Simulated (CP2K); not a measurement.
**BHF2 (SMILES FBF): SVWN5/def2-TZVPP**

What is the vertical ionisation energy of BHF2 at SVWN5/def2-TZVPP? 

Program for the calculation: CP2K 2026.2.

1 further run of the same task is left out (set aside as unsound or not needed).

### 1 The structure to begin with

BHF2 has 4 atoms, charge 0, and is taken as a singlet. SMILES: `FBF`. Geometry: relaxed at PBE0-D4/def2-TZVP.

Bond lengths: F1–B2 1.313 Å, B2–F3 1.313 Å, B2–H4 1.191 Å. Angles: F1–B2–F3 118.1°, F1–B2–H4 121.0°, F3–B2–H4 121.0°.

### 2 The energy at SVWN5/def2-TZVPP

gas.inp

```
&GLOBAL
    PROJECT_NAME gas
    RUN_TYPE ENERGY
    PRINT_LEVEL MEDIUM
&END GLOBAL
&FORCE_EVAL
    METHOD QUICKSTEP
    &DFT
        BASIS_SET_FILE_NAME ./def2_tzvpp.basis
        POTENTIAL_FILE_NAME POTENTIAL
        ! Quickstep
        &QS
            METHOD GAPW
            EPS_DEFAULT 1.0E-10
        &END QS
        &MGRID
            CUTOFF 280
            REL_CUTOFF 50
            NGRIDS 4
        &END MGRID
        &POISSON
            PERIODIC NONE
            POISSON_SOLVER MULTIPOLE
        &END POISSON
        &SCF
            SCF_GUESS ATOMIC
            EPS_SCF 1.0E-06
            MAX_SCF 30
            &OT
                MINIMIZER DIIS
                PRECONDITIONER FULL_ALL
            &END OT
            &OUTER_SCF
                EPS_SCF 1.0E-06
                MAX_SCF 10
            &END OUTER_SCF
        &END SCF
        &XC
            &XC_FUNCTIONAL
                &LDA_X
                &END LDA_X
                &LDA_C_VWN
                &END LDA_C_VWN
            &END XC_FUNCTIONAL
        &END XC
        ! extra output
        &PRINT
            &MOMENTS
                PERIODIC F
                REFERENCE COM
                MAX_MOMENT 1
            &END MOMENTS
            &MO_CUBES
                NLUMO 1
                NHOMO -1
                WRITE_CUBE F
            &END MO_CUBES
            &LOWDIN ON
            &END LOWDIN
            &HIRSHFELD OFF
            &END HIRSHFELD
        &END PRINT
    &END DFT
    ! structure
    &SUBSYS
        &CELL
            ABC 9.2 8.5 8.2
            PERIODIC NONE
        &END CELL
        &COORD
            F      1.154300     0.456900    -0.361900
            B     -0.001900    -0.031000     0.025200
            F     -1.095400     0.528700    -0.438900
            H     -0.057000    -0.954600     0.775600
        &END COORD
        &TOPOLOGY
            &CENTER_COORDINATES
            &END CENTER_COORDINATES
        &END TOPOLOGY
        &KIND F
            BASIS_SET def2-TZVPP
            POTENTIAL ALL
            LEBEDEV_GRID 194
            RADIAL_GRID 100
        &END KIND
        &KIND B
            BASIS_SET def2-TZVPP
            POTENTIAL ALL
            LEBEDEV_GRID 194
            RADIAL_GRID 100
        &END KIND
        &KIND H
            BASIS_SET def2-TZVPP
            POTENTIAL ALL
            LEBEDEV_GRID 194
            RADIAL_GRID 100
        &END KIND
    &END SUBSYS
&END FORCE_EVAL
```

Command:

```sh
$ OMP_NUM_THREADS=1 cp2k.psmp -i gas.inp > gas.out 2>&1
```

The log of the run:

```text
CP2K| version string:                                       CP2K version 2026.2
[...]
 GLOBAL| Method name                                                        CP2K
[...]
 GLOBAL| Run type                                                         ENERGY
[...]
 DFT| Spin restricted Kohn-Sham (RKS) calculation                            RKS
 DFT| Multiplicity                                                             1
[...]
 DFT| Charge                                                                   0
[...]
 FUNCTIONAL| LDA_X:
[...]
 FUNCTIONAL| LDA_C_VWN:
[...]
 QS| Method:                                                                GAPW
[...]
 QS| Density cutoff [a.u.]:                                                140.0
[...]
 QS| Relative density cutoff [a.u.]:                                        25.0
[...]
                             - Atoms:                                          4
[...]
                             - Spherical basis functions:                    107
[...]
 Number of electrons:                                                         24
[...]
     1 OT DIIS     0.15E+00    0.4     0.25340005      -215.3171114428 -2.15E+02
[...]
    24 OT DIIS     0.15E+00    0.4     0.00000075      -223.7982512681 -1.26E-09
  *** SCF run converged in    24 steps ***
[...]
  Overlap energy of the core charge distribution:               0.00001727777815
  Self energy of the core charge distribution:               -226.78959113727268
  Core Hamiltonian energy:                                    -15.28178744197266
  Hartree energy:                                              50.86823382366703
  Exchange-correlation energy:                                 -9.30472024045180
[...]
                     Mulliken Population Analysis
 #  Atom  Element  Kind  Atomic population                           Net charge
       1     F        1          9.166484                             -0.166484
       2     B        2          4.707160                              0.292840
       3     F        1          9.166450                             -0.166450
       4     H        3          0.959906                              0.040094
 # Total charge                             24.000000                 -0.000000
[...]
  Dipole moment [Debye]
    X= -0.3790986E-01 Y= -0.6273674E+00 Z=  0.5104953E+00  Total=      0.8097114
[...]
 HOMO - LUMO gap [eV] :    7.517899
 ENERGY| Total FORCE_EVAL ( QS ) energy [hartree]           -223.798251268144298
[...]
```

Run time: 11 s. Hardware: 1 thread of Arm Neoverse V2, shared host; peak memory 0.41 GiB.

### 3 The doublet cation at the same level

job.inp

```
&force_eval
  method QS
  &dft
    basis_set_file_name ./def2_tzvpp.basis
    potential_file_name POTENTIAL
    charge 1
    multiplicity 2
    unrestricted_kohn_sham T
    &qs
      method GAPW
      eps_default 1.0E-10
    &end qs
    &mgrid
      cutoff 280
      rel_cutoff 50
      ngrids 4
    &end mgrid
    &poisson
      periodic NONE
      poisson_solver MULTIPOLE
    &end poisson
    &scf
      scf_guess ATOMIC
      eps_scf 1.0E-06
      max_scf 40
      &ot ON
        minimizer DIIS
        preconditioner FULL_SINGLE_INVERSE
      &end ot
      &outer_scf
        eps_scf 1.0E-06
        max_scf 10
      &end outer_scf
    &end scf
    &xc
      &xc_functional
        &lda_x
        &end lda_x
        &lda_c_vwn
        &end lda_c_vwn
      &end xc_functional
    &end xc
    &print
      &moments
        periodic F
        reference COM
        max_moment 1
      &end moments
      &mo_cubes
        nlumo 5
        nhomo -1
        write_cube F
      &end mo_cubes
      &lowdin ON
      &end lowdin
      &hirshfeld OFF
      &end hirshfeld
    &end print
  &end dft
  &subsys
    &cell
      abc [angstrom] 9.2 8.5 8.2
      periodic NONE
    &end cell
    &coord
      F      1.154300     0.456900    -0.361900
      B     -0.001900    -0.031000     0.025200
      F     -1.095400     0.528700    -0.438900
      H     -0.057000    -0.954600     0.775600
    &end coord
    &topology
      &center_coordinates
      &end center_coordinates
    &end topology
    &kind F
      basis_set def2-TZVPP
      potential ALL
      lebedev_grid 194
      radial_grid 100
    &end kind
    &kind B
      basis_set def2-TZVPP
      potential ALL
      lebedev_grid 194
      radial_grid 100
    &end kind
    &kind H
      basis_set def2-TZVPP
      potential ALL
      lebedev_grid 194
      radial_grid 100
    &end kind
  &end subsys
&end force_eval

&global
  project_name job
  run_type ENERGY
  print_level MEDIUM
&end global
```

Command:

```sh
$ OMP_NUM_THREADS=1 cp2k.psmp job.inp > job.out
```

The log of the run:

```text
CP2K| version string:                                       CP2K version 2026.2
[...]
 GLOBAL| Method name                                                        CP2K
[...]
 GLOBAL| Run type                                                         ENERGY
[...]
 DFT| Spin unrestricted (spin-polarized) Kohn-Sham calculation               UKS
 DFT| Multiplicity                                                             2
[...]
 DFT| Charge                                                                   1
[...]
 FUNCTIONAL| LDA_X:
[...]
 FUNCTIONAL| LDA_C_VWN:
[...]
 QS| Method:                                                                GAPW
[...]
 QS| Density cutoff [a.u.]:                                                140.0
[...]
 QS| Relative density cutoff [a.u.]:                                        25.0
[...]
                             - Atoms:                                          4
[...]
                             - Spherical basis functions:                    107
[...]
 Number of electrons:                                                         12
[...]
     1 OT DIIS     0.80E-01    0.6     0.31203866      -212.3451380843 -2.12E+02
[...]
    26 OT DIIS     0.80E-01    0.7     0.00000068      -223.2963347350 -4.24E-11
  *** SCF run converged in    26 steps ***
[...]
  Overlap energy of the core charge distribution:               0.00001727777815
  Self energy of the core charge distribution:               -226.78959113727268
  Core Hamiltonian energy:                                    -15.82706832037443
  Hartree energy:                                              51.61525400443604
  Exchange-correlation energy:                                 -8.94636387998271
[...]
                     Mulliken Population Analysis
 #  Atom  Element  Kind  Atomic population (alpha,beta) Net charge  Spin moment
       1     F        1         4.574220     4.323901     0.101879     0.250319
       2     B        2         2.332096     2.170957     0.496947     0.161138
       3     F        1         4.574187     4.324092     0.101722     0.250095
       4     H        3         0.519498     0.181050     0.299452     0.338448
 # Total charge and spin       12.000000    11.000000     1.000000     1.000000
[...]
  Dipole moment [Debye]
    X= -0.1651007E+00 Y= -0.2762812E+01 Z=  0.2246348E+01  Total=      3.5646131
[...]
 HOMO - LUMO gap [eV] :    0.842346
 ENERGY| Total FORCE_EVAL ( QS ) energy [hartree]           -223.296334735039466
[...]
```

Wall time 2.6 min (1 thread of Arm Neoverse V2, shared host); peak memory 0.44 GiB.

### 4 Summary of results

At SVWN5/def2-TZVPP:

```
                                          quantity          value
                        singlet BHF2: total energy  -223.79825 Eh
                       singlet BHF2: dipole moment         0.81 D
                         singlet BHF2: HOMO energy       -9.21 eV
                         singlet BHF2: LUMO energy       -1.69 eV
                       singlet BHF2: HOMO–LUMO gap        7.52 eV
                      doublet cation: total energy  -223.29633 Eh
doublet cation: HOMO energy (highest over α and β)      -18.97 eV
 doublet cation: LUMO energy (lowest over α and β)      -18.12 eV
                              doublet cation: ⟨S²⟩          0.751
vertical ionisation energy (to the doublet cation)      13.658 eV
```

In words: Removing an electron at fixed nuclei costs 13.66 eV (315 kcal/mol). The negative HOMO energy of the first species, 9.21 eV, lies 4.45 eV below that difference.
